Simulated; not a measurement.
Nudged elastic band run: CH3NaSi

Input:

```yaml
crystal:
  periodic: [false, false, false]
  atoms:
    - { symbol: Na, position_ang: [-1.856846, -0.847065, -1.70747] }
    - { symbol: C, position_ang: [-0.418075, -0.81251, 0.038838] }
    - { symbol: Si, position_ang: [0.544659, 0.599388, 0.264263] }
    - { symbol: H, position_ang: [-0.270591, -1.633644, 0.771307] }
    - { symbol: H, position_ang: [0.413435, 1.769164, -0.683087] }
    - { symbol: H, position_ang: [1.587418, 0.924656, 1.316148] }
basis:
  gaussian: { orbitals: def2-SVP }
hamiltonian:
  xc: pbe
  dispersion: d4
neb:
  order_check: false
  images: 9
  f_tol: 0.03
  max_iterations: 30
  spring: 0.1
  final_atoms:
    - { symbol: Na, position_ang: [-0.43298125, -0.61780873, -2.051363] }
    - { symbol: C, position_ang: [-0.51622359, 0.07173114, 0.37191063] }
    - { symbol: Si, position_ang: [1.04624152, 0.80518808, -0.16787852] }
    - { symbol: H, position_ang: [-0.64862125, -0.68429712, 1.17289457] }
    - { symbol: H, position_ang: [-1.47599259, 0.57869351, 0.12189696] }
    - { symbol: H, position_ang: [2.02757715, -0.15351788, 0.55253836] }
  initial_path:
    images:
      - { positions_ang: [[-1.856846, -0.847065, -1.70747], [-0.418075, -0.81251, 0.038838], [0.544659, 0.599388, 0.264263], [-0.270591, -1.633644, 0.771307], [0.413435, 1.769164, -0.683087], [1.587418, 0.924656, 1.316148]] }
      - { positions_ang: [[-1.83823109, -0.7999859, -1.72401543], [-0.39834952, -0.75155139, 0.02426914], [0.59003545, 0.63460608, 0.28769893], [-0.27481601, -1.58336487, 0.74118183], [0.29844814, 1.55941385, -0.67051236], [1.62291303, 0.94087123, 1.34137689]] }
      - { positions_ang: [[-1.81961618, -0.7529068, -1.74056085], [-0.37862404, -0.69059278, 0.00970027], [0.63541189, 0.66982415, 0.31113486], [-0.27904102, -1.53308574, 0.71105665], [0.18346128, 1.34966371, -0.65793771], [1.65840806, 0.95708646, 1.36660578]] }
      - { positions_ang: [[-1.80100127, -0.7058277, -1.75710628], [-0.35889856, -0.62963418, -0.00486859], [0.68078834, 0.70504223, 0.3345708], [-0.28326602, -1.4828066, 0.68093148], [0.06847442, 1.13991356, -0.64536307], [1.69390309, 0.97330169, 1.39183467]] }
      - { positions_ang: [[-1.78238635, -0.6587486, -1.77365171], [-0.33917309, -0.56867557, -0.01943746], [0.72616479, 0.74026031, 0.35800673], [-0.28749103, -1.43252747, 0.6508063], [-0.04651243, 0.93016342, -0.63278842], [1.72939812, 0.98951692, 1.41706356]] }
      - { positions_ang: [[-1.76377144, -0.6116695, -1.79019714], [-0.31944761, -0.50771696, -0.03400632], [0.77154123, 0.77547838, 0.38144266], [-0.29171604, -1.38224834, 0.62068113], [-0.16149929, 0.72041327, -0.62021378], [1.76489315, 1.00573214, 1.44229245]] }
      - { positions_ang: [[-1.49761341, -0.61289735, -1.84243031], [-0.3588028, -0.39182734, 0.04717707], [0.82648129, 0.78142032, 0.27157842], [-0.36309708, -1.2426581, 0.73112382], [-0.42439795, 0.69206932, -0.47179163], [1.81742995, 0.77388214, 1.26434163]] }
      - { positions_ang: [[-1.23145537, -0.61412519, -1.89466348], [-0.398158, -0.27593772, 0.12836046], [0.88142135, 0.78736226, 0.16171419], [-0.43447812, -1.10306785, 0.8415665], [-0.68729661, 0.66372537, -0.32336948], [1.86996675, 0.54203214, 1.08639082]] }
      - { positions_ang: [[-0.96529733, -0.61535304, -1.94689665], [-0.4375132, -0.1600481, 0.20954385], [0.93636141, 0.7933042, 0.05184995], [-0.50585916, -0.96347761, 0.95200919], [-0.95019527, 0.63538141, -0.17494734], [1.92250355, 0.31018213, 0.90844]] }
      - { positions_ang: [[-0.69913929, -0.61658088, -1.99912983], [-0.47686839, -0.04415848, 0.29072724], [0.99130147, 0.79924614, -0.05801429], [-0.57724021, -0.82388737, 1.06245188], [-1.21309393, 0.60703746, -0.02652519], [1.97504035, 0.07833213, 0.73048918]] }
      - { positions_ang: [[-0.43298125, -0.61780873, -2.051363], [-0.51622359, 0.07173114, 0.37191063], [1.04624152, 0.80518808, -0.16787852], [-0.64862125, -0.68429712, 1.17289457], [-1.47599259, 0.57869351, 0.12189696], [2.02757715, -0.15351788, 0.55253836]] }
```

Command:

```bash
$ dft run input.yaml --threads 1 --pin off --max-ram 2048MiB --backend cpu --events-out ev --progress --plain --runs-dir out
```

Output, in part (warnings, iteration lines, the closing report on the highest movable image, with atoms numbered from 0):

```
NEB end point (image 0): max|allowed force component| = 2.451e-3 eV/Å (the criterion of neb.relax_end_points is 1.000e-2)
NEB end point (image 10): max|allowed force component| = 1.435e-2 eV/Å (the criterion of neb.relax_end_points is 1.000e-2)
NEB iter   1: max|band force component| = 6.433e0 eV/Å  barrier→ = 3.2702 eV  barrier← = 4.0720 eV  Δτ_max = 0.1938 Å  (299 SCF iters)
NEB iter   2: max|band force component| = 2.344e0 eV/Å  barrier→ = 2.6601 eV  barrier← = 3.4619 eV  Δτ_max = 0.1940 Å  (275 SCF iters)
NEB iter   3: max|band force component| = 9.722e-1 eV/Å  barrier→ = 2.1957 eV  barrier← = 2.9975 eV  Δτ_max = 0.1953 Å  (284 SCF iters)
NEB iter   4: max|band force component| = 9.732e-1 eV/Å  barrier→ = 1.9719 eV  barrier← = 2.7737 eV  Δτ_max = 0.1843 Å  (267 SCF iters)
NEB iter   5: max|band force component| = 6.785e-1 eV/Å  barrier→ = 1.6628 eV  barrier← = 2.4646 eV  Δτ_max = 0.1989 Å  (261 SCF iters)
NEB iter   6: max|band force component| = 6.103e-1 eV/Å  barrier→ = 1.3921 eV  barrier← = 2.1939 eV  Δτ_max = 0.1130 Å  (257 SCF iters)
NEB iter   7: max|band force component| = 6.218e-1 eV/Å  barrier→ = 1.3066 eV  barrier← = 2.1084 eV  CI = image 5  Δτ_max = 0.1434 Å  (251 SCF iters)
NEB iter   8: max|band force component| = 6.257e-1 eV/Å  barrier→ = 1.4212 eV  barrier← = 2.2230 eV  CI = image 5  Δτ_max = 0.0820 Å  (248 SCF iters)
NEB iter   9: max|band force component| = 4.081e-1 eV/Å  barrier→ = 1.4004 eV  barrier← = 2.2022 eV  CI = image 5  Δτ_max = 0.0238 Å  (250 SCF iters)
NEB iter  10: max|band force component| = 1.260e-1 eV/Å  barrier→ = 1.3983 eV  barrier← = 2.2001 eV  CI = image 5  Δτ_max = 0.0284 Å  (245 SCF iters)
NEB iter  11: max|band force component| = 1.579e-1 eV/Å  barrier→ = 1.3974 eV  barrier← = 2.1991 eV  CI = image 5  Δτ_max = 0.0142 Å  (251 SCF iters)
NEB iter  12: max|band force component| = 3.796e-2 eV/Å  barrier→ = 1.3968 eV  barrier← = 2.1986 eV  CI = image 5  Δτ_max = 0.0032 Å  (260 SCF iters)
NEB iter  13: max|band force component| = 1.781e-2 eV/Å  barrier→ = 1.3967 eV  barrier← = 2.1985 eV  CI = image 5  Δτ_max = 0.0000 Å  (430 SCF iters)
Total energy: -13362.43521986 eV, -491.0604369460 hartree
Atom 0 at    -1.072220    -0.422468    -2.087619 Å, force     0.000905     0.002023    -0.004155 eV/Å
Atom 1 at    -0.371994    -0.755323     0.096071 Å, force     0.012603     0.012029     0.007615 eV/Å
Atom 2 at     0.853368     0.570896    -0.144173 Å, force    -0.016458    -0.009362    -0.007765 eV/Å
Atom 3 at    -0.408138    -1.387990     1.020231 Å, force    -0.005351    -0.003375    -0.001443 eV/Å
Atom 4 at    -0.653142     1.046515    -0.011762 Å, force     0.001627    -0.005027     0.000582 eV/Å
Atom 5 at     1.652126     0.948359     1.127251 Å, force     0.006673     0.003712     0.005166 eV/Å
Dipole moment:    -0.660877    -0.246084    -1.012755 e Å
```

It converged. Another band between the same ends (9 images) ends at a top of the same energy, where a vibrational analysis finds 1 clearly imaginary mode. The orbitals stay closed-shell, which can raise the energy where a bond breaks towards radicals; this wasn't checked here.

Final band (atoms are numbered from 1 in the order of the input):

```
image  path coordinate (Å)  energy (eV)  Si3–H5 (Å)  C2–H5 (Å)
    0                 0.00         0.00        1.51       2.81
    1                 0.45         0.03        1.52       2.77
    2                 0.89         0.12        1.52       2.70
    3                 1.33         0.48        1.51       2.48
    4                 1.76         1.06        1.53       2.19
    5                 2.19         1.40        1.59       1.83
    6                 2.69         0.73        1.74       1.32
    7                 3.18         0.07        2.07       1.14
    8                 3.66        -0.45        2.34       1.11
    9                 4.14        -0.74        2.50       1.12
   10                 4.62        -0.80        2.55       1.11
```

Run time: 7.6 min on 1 CPU thread of a shared host.
